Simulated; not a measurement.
## A rate constant, worked out

An elementary step of C2H4ClF, closed shell (C₂H₄ClF (CC(F)Cl) → C₂H₃F (C=CF) + HCl; Cl–C, C–H broken or loosened, Cl–H formed or tightened). The start structure is the reactant molecule, and the electronic barrier above it is 2.636 eV by CCSD(T) at an estimated basis limit (MP2 extrapolated from triple and quadruple zeta, plus CCSD(T) − MP2 in triple zeta). Basis: def2-TZVPP and def2-QZVPP; cores frozen in the correlated methods. Extrapolation: Hartree–Fock as exp(−7.88 √X), correlation as X^−2.97. Harmonic wavenumbers at PBE0-D4/def2-TZVP, in cm⁻¹:

Start: 251, 325, 381, 480, 697, 918, 1039, 1138, 1147, 1305, 1370, 1412, 1472, 1477, 3067, 3111, 3150, 3167.

Saddle: 1372i, 150, 340, 379, 469, 517, 934, 957, 1022, 1238, 1275, 1312, 1423, 1500, 1662, 3151, 3237, 3256.

Task: Work out the transition-state-theory rate constant at 800 K from these numbers alone (harmonic vibrations; rotation, path degeneracy and anharmonicity left out), and the Wigner tunnelling factor. Use 1 cm⁻¹ = 1.2398 × 10⁻⁴ eV and k_B = 8.617 × 10⁻⁵ eV/K.

Result: Zero-point energies, half the sums: start 25907/2 cm⁻¹ = 1.6060 eV; saddle, real modes only, 22822/2 cm⁻¹ = 1.4148 eV.
Barrier with zero-point energy: 2.636 + 1.4148 − 1.6060 = 2.4448 eV.
k_BT = 0.06894 eV, so the barrier is 35.46 k_BT.
Vibrational partition functions from the zero-point level, ln q = −Σ ln(1 − exp(−hν/k_BT)): start 4.500, saddle 5.101.
k = (k_BT/h) exp(ln q‡ − ln q) exp(−E0/k_BT), with log₁₀(k_BT/h in s⁻¹) = 13.22: log₁₀ k = 13.22 + (0.601 − 35.46)/2.3026 = -1.92, so k ≈ 1 × 10^(-2) s⁻¹.
Wigner factor: 1 + (hν‡/k_BT)²/24 = 1 + (2.47)²/24 = 1.25. A change of 1 kcal/mol (0.043 eV) in the barrier would change k by a factor of 1.9 at this temperature.

No T1 diagnostic of these runs exceeds 0.023.

For scale, one of the runs: CCSD(T)/def2-TZVPP, 191 basis functions, launched by `dft run in.yaml --threads 2 --pin off --events-out ev --progress --plain --max-ram 4352MiB`. Time: 91 s of wall clock on 2 CPU threads of an Arm Neoverse V1; the host was shared. Peak host memory: 2.2 GiB.
